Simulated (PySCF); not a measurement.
## Substituent effects on chemical shifts

Parent skeleton `[CH2:1]=[CH:2][F:3]`; one hydrogen on atom 1 is replaced by X. Hydrogens on one atom are averaged.

- NMR shieldings at PBE0/pcSseg-1/GIAO
- GFN2-xTB geometry
- run in PySCF
- no solvent model, one conformer, fast rotation and ring inversion assumed for equivalent nuclei, non-relativistic

Scale: TMS for 13C and 1H; 19F against CFCl3 (reference shieldings calculated alike).

Parent (X = H): C1 100.1, C2 165.4, F3 -105.4, H(C1) 4.89, H(C2) 6.94 ppm. Effects are Δδ = δ(X) − δ(H), positive for deshielding.

(1) Give Δδ (ppm) for X = SO2CF3, NHCOCH3, CF=CF2, OC2H5.

(2) Which position responds most, and to which substituents?

## Answers

(1) 
```tsv
X	SMILES	C1	C2	F3	H(C1)	H(C2)
SO2CF3	O=S(=O)(/C=C\F)C(F)(F)F	+21.2	+5.4	+28.1	+1.11	+0.50
NHCOCH3	CC(=O)N/C=C/F	+19.8	-18.6	-73.2	+2.72	+0.15
CF=CF2	F/C=C\C(F)=C(F)F	+3.8	-6.8	-12.0	+0.48	-0.08
OC2H5	CCO/C=C/F	+46.3	-22.3	-93.6	+2.38	-0.14
```

(2) F3: from -93.6 ppm with OC2H5 to +28.1 ppm with SO2CF3.

Unscaled 19F shifts against computed CFCl3 carry errors that often reach 10 to 50 ppm.

Run times: 5 timed runs behind this (PBE0/pcSseg-1 NMR shielding; inputs of 6 to 13 atoms) took 2.5 to 28 s of wall time each (median 15 s), on one thread (processor not recorded).
